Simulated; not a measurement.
**HPC, singlet: stretch scan**

Starting geometry (PBE0/def2-TZVP stationary point for this spin, not checked as a minimum):

| atom | x (Å) | y (Å) | z (Å) |
| --- | --- | --- | --- |
| C | 0.0000 | 0.0000 | 1.5372 |
| P | 0.0000 | 0.0000 | -0.0585 |
| H | 0.0000 | 0.0000 | -1.4787 |

From there H3 moves along the line of the two atoms named below, all else staying in place; atoms are numbered as listed. Energies are in kcal/mol, counted from the starting geometry at the same level.

Basis 6-31G. Correlated methods freeze the noble-gas cores. R marks a restricted (for open shells ROHF) determinant, U an unrestricted one. Active spaces: valence = (10e, 9o) chosen from the atoms' valence shells.

Unrestricted rows (U) aren't spin-pure: their determinants' ⟨S²⟩ exceeds S(S+1) by up to 2.04, so they mix in states of higher spin, at the starting point too. Coupled cluster chose its determinant by a search with trial CCSD, here up to 0.91 eV above the lowest Hartree–Fock solution of its kind. Runs in a small pair space aren't shown, since their orbitals change along the scan.

Full CI is exact within this basis and frozen core; it isn't the basis-set limit. The frozen core follows each run's orbitals, which can shift R against U totals by a few meV.

| distance P2-H3 (Å) | full CI | unpaired electrons (full CI) | error UHF | error RCCSD | error RCCSDT | error CISDTQ | error RCCSDT(Q) | error MRCISD+Q (valence space) |
| --- | --- | --- | --- | --- | --- | --- | --- | --- |
| 1.155 | 30.9 | 0.20 | -6.2 | -0.8 | -0.3 | -0.3 | 0.0 | 0.0 |
| 1.249 | 12.0 | 0.21 | -4.3 | -0.6 | -0.2 | -0.2 | 0.0 | 0.0 |
| 1.420 | 0.0 | 0.24 | 0.0 | 0.0 | 0.0 | 0.0 | 0.0 | 0.0 |
| 1.576 | 1.4 | 0.29 | 4.6 | 0.8 | 0.3 | 0.3 | -0.1 | 0.0 |
| 1.774 | 8.4 | 0.43 | -3.2 | 2.5 | 0.7 | 0.9 | -0.2 | 0.0 |
| 1.938 | 14.2 | 0.65 | -11.8 | 4.3 | 1.1 | 1.6 | -0.5 | 0.0 |
| 2.283 | 22.2 | 1.31 | -24.4 | 8.2* | 1.7* | 3.1 | -1.6* | 0.1 |
| 2.594 | 25.3 | 1.80 | -29.8 | 10.1* | 1.6* | 4.3 | -2.7* | 0.1 |
| 3.157 | 27.1 | 2.17 | -33.1 | 10.6* | 0.7* | 5.4 | -3.6* | 0.1 |
| 3.911 | 27.6 | 2.26 | -33.9 | 9.2* | -1.1* | 5.2 | -3.4* | 0.0 |
| 4.710 | 27.7 | 2.27 | -34.0 | 9.3* | -0.6* | 5.0 | -3.0* | 0.0 |

An asterisk marks runs whose energy the program itself flagged as in doubt.

Unpaired electrons are Σ n²(2−n)² over natural occupations. Errors are those of relative energies. In total energy the starting point itself misses full CI by: UHF 122.3, RCCSD 8.3, RCCSDT 0.8, CISDTQ 1.8, RCCSDT(Q) 0.1, MRCISD+Q (valence space) 0.2 kcal/mol.

Spread of the error over the points with a reference, to 4.710 Å (largest less smallest): MRCISD+Q (valence space) 0.1, RCCSDT 2.8, RCCSDT(Q) 3.7, CISDTQ 5.7, RCCSD 11.4, UHF 38.7 kcal/mol.

Going outwards, the relative energy of UHF first misses by more than 1.0 kcal/mol at 1.576 Å.

Going outwards, the relative energy of RCCSD first misses by more than 1.0 kcal/mol at 1.774 Å.

Going outwards, the relative energy of CISDTQ first misses by more than 1.0 kcal/mol at 1.938 Å.

Going outwards, the relative energy of RCCSDT(Q) first misses by more than 1.0 kcal/mol at 2.283 Å.

MRCISD+Q (valence space) stays parallel to the reference within 0.1 kcal/mol over the points shown. CISDTQ is cut at a fixed excitation level from one determinant, and lies 5.0 kcal/mol too high at 4.710 Å.

Timing: 252 timed runs behind this (inputs of 3 atoms) took 0.24 s to 3.8 min of wall time each (median 1.4 s), on one thread of Arm Neoverse V2. For example: PBE0/6-31G (22 runs), 0.33 to 1.6 s each; PBE/6-31G (11 runs), 0.45 to 2.1 s each; CCSD(T)/6-31G (22 runs), 0.24 to 2.3 s each; CCSDT(Q)/6-31G (22 runs), 0.72 to 6 s each; CCSDTQ/6-31G (11 runs), 6.5 to 15 s each. Launch command: `dft run in.yaml --threads 1 --pin off --events-out ev --progress --plain --max-ram 2393MiB`. This isn't a like-for-like benchmark. The hosts were shared, so the times are rough. The program was a development build.
